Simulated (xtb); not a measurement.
C2H6S, quintet, at the geometry of the source list (a higher spin typed on purpose: for a closed-shell molecule this is an excited state).

Input for xtb:
```
$ xtb mol.xyz --gfn 0 --chrg 0 --uhf 4 --json

# file mol.xyz
9

C     -0.79640000     0.53010000     0.05840000
C      0.09700000    -0.67710000    -0.14880000
S      1.71710000    -0.49070000     0.67610000
H     -1.76070000     0.36040000    -0.41580000
H     -0.34760000     1.42080000    -0.37700000
H     -0.95460000     0.70670000     1.11970000
H     -0.33710000    -1.56940000     0.30160000
H      0.27990000    -0.86670000    -1.20670000
H      2.10240000     0.58600000    -0.00740000
```

Q: What does this run give for the total energy, partial charges in atom order?

A: 
The total energy comes out as -10.3320 Eh and the partial charges in atom order comes out as C1 -0.36, C2 -0.12, S3 -0.09, H4 0.11, H5 0.12, H6 0.12, H7 0.08, H8 0.08, H9 0.06.
